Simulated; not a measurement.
The C2–S3 bond of COS (SMILES O=C=S) is stretched (multiplicity 1, the rest rigid).
Geometry at rest (charge 0, multiplicity 1):
```xyz
3

O      0.000     0.000    -1.680
C      0.000     0.000    -0.525
S      0.000     0.000     1.037
```

Cores are frozen in the correlated methods.

The values were computed with Gaussian orbitals. Each number belongs to the level named beside it.

The curve follows a closed-shell singlet: even at the longest distance, the active orbitals are nearly full or nearly empty. Singlet sulfur (¹D) needs several configurations of its 3p shell, which this reference lacks, and the triplet ground state of the S atom lies lower still. So the last point isn't a good dissociation limit.

FIC-MRCISD+Q on CASSCF(6,5)/cc-pV(T+d)Z, total energies (hartree):

```tsv
R (Å)	CASSCF	MRCISD	weight c² of the reference
1.562	-510.412451	-510.849654	0.88458
2.734	-510.298180	-510.706059	0.88426
4.999	-510.284732	-510.689243	0.88452
```

Q: Add the Davidson correction (E_MRCISD − E_CASSCF)(1 − c²)/c² and give the energies above the first point at the three levels.

A: 
Corrections (hartree): -0.057045, -0.053389, -0.052811. Above the first point (kcal/mol):
- R = 2.734 Å: CASSCF 71.7, MRCISD 90.1, with the correction 92.4
- R = 4.999 Å: CASSCF 80.1, MRCISD 100.7, with the correction 103.3
